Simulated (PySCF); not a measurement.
Acid–base and redox partners of c1ccsc1. All species are isolated molecules in the gas phase. One relaxed conformer stands for each flexible species; it need not be the lowest. Strings in code marks are SMILES.

Method: PBE-D3(BJ)/def2-TZVP // B3LYP-D3(BJ)/def2-TZVP in PySCF. Excitations are Tamm–Dancoff values on a coarser integration grid. The basis has no diffuse functions, so Rydberg states are missing or too high.

```tsv
species	adiabatic ionisation energy (no zero-point term) (eV)	S1–T1 gap (TDA) (eV)	brightest of the four lowest singlets (TDA) (eV)	S1 oscillator strength	hole reorganisation energy (four-point) (eV)
neutral parent (`c1ccsc1`)	8.70	1.90	6.01	0.056	(withheld)
proton added at C1 (`C1C=CS[CH+]1` (not the most basic site))	15.21	1.61	4.16	0.063	0.453
proton added at C3 (`C1=CSC[CH+]1`)	(withheld)	2.24	(withheld)	0.178	0.253
proton added at S4 (`c1ccc[sH+]1` (not the most basic site))	14.82	1.51	6.41	(withheld)	(withheld)
H atom removed from C1 (`[c]1ccsc1`)	–	–	–	–	–
H atom removed from C3 (`[c]1cccs1`)	–	–	–	–	–
```

**Question.** Complete the blanks.

**Answer.** 
- neutral parent (`c1ccsc1`), hole reorganisation energy (four-point) (eV): 0.352
- proton added at C3 (`C1=CSC[CH+]1`), adiabatic ionisation energy (no zero-point term) (eV): 15.52
- proton added at C3 (`C1=CSC[CH+]1`), brightest of the four lowest singlets (TDA) (eV): 4.92
- proton added at S4 (`c1ccc[sH+]1` (not the most basic site)), S1 oscillator strength: 0.027
- proton added at S4 (`c1ccc[sH+]1` (not the most basic site)), hole reorganisation energy (four-point) (eV): 0.437
